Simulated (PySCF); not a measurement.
Molecule: Methylthioborine (SMILES CB=S).

Bonds (- single, = double, # triple, : aromatic): C1-B2 1.530 Å, B2=S3 1.615 Å. C1 carries H4, H5, H6.

Spin–spin couplings on one PBE0-D3(BJ)/def2-SVP geometry, PySCF 2.14, gas phase, non-relativistic, equivalent pairs averaged; isotopes ¹³C, ¹H, ¹¹B, ³³S; functional B3LYP.

Q: How do the couplings (Hz) change with the basis set? Times are CPU seconds on shared hosts with different chips, so compare them loosely. Far from the basis limit: pcJ-0, 6-31G*, def2-TZVP, cc-pVTZ.

A: 
```tsv
basis set	functions	¹J(C1,H4)	¹J(C1,B2)	¹J(B2,S3)	²J(H4,H5)	²J(B2,H4)	²J(C1,S3)	core-s
pcJ-0	52	113.6	59.3	-22.4	-17.2	-7.2	-4.4	2.3
6-31G*	52	143.6	76.0	10.3	-18.3	-6.8	-2.0	3
pcJ-1	115	132.3	76.7	5.0	-17.6	-8.2	-2.3	4.5
def2-TZVP	117	124.3	77.0	7.6	-14.8	-7.8	-2.3	5.7
cc-pVTZ	136	116.1	72.2	-1.3	-14.3	-6.0	-1.8	8.8
aug-cc-pVTZ-J	220	132.7	74.9	3.3	-17.7	-8.2	-2.3	14
pcJ-2	228	131.3	73.7	4.0	-17.4	-8.0	-2.4	15
```

The Fermi-contact term samples the wavefunction at the nucleus, which is why sets with added tight s functions (names with J) are made for couplings.

Hardware used for the timed runs behind this: one thread of Arm Neoverse V1 (where recorded). Some machines were shared with other jobs.
